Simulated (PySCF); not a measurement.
Isomers of C4H12Si. Computed with PBE0-D3(BJ)/def2-SVP geometry optimisation, gas phase in PySCF 2.14.0. Energies are electronic, without zero-point or thermal terms, for one conformer each. No frequencies were run at this level. Point groups hold within 0.08 Å.

Question: Order them by energy at this level, lowest first, and give relative energies in kcal/mol.
A. `[Si](C)(C)(C)C`
B. `[CH3:1][CH2:2][SiH2:3][CH2:4][CH3:5]` with C1–C2–Si3–C4 180°, C2–Si3–C4–C5 180°
C. `CC(C)(C)[SiH3]`
D. `[CH3:1][CH2:2][CH2:3][SiH2:4][CH3:5]` with C1–C2–C3–Si4 179°, C2–C3–Si4–C5 -61°

Answer: A (0.0), D (19.9), B (22.6), C (28.8).

```csv
SMILES,E (Eh),E rel (kcal/mol),dipole (D),point group,"A, B, C (MHz)"
C[Si](C)(C)C,-448.66900,0.0,0.00,Td,"3082, 3079, 3077"
CCC[SiH2]C,-448.63734,19.9,0.81,C1,"7955, 1692, 1522"
CC[SiH2]CC,-448.63294,22.6,0.87,C2v,"13297, 1500, 1417"
CC(C)(C)[SiH3],-448.62313,28.8,0.82,–,"4322, 2820, 2819"
```

Time and hardware: 4 timed runs behind this (PBE0-D3(BJ)/def2-SVP geometry optimisation; inputs of 17 atoms) needed 30 to 37 s of wall time each, on one thread of Intel Xeon 6975P-C or Intel Xeon Platinum 8488C (where recorded). Some hosts were shared with other jobs, which can slow a run.
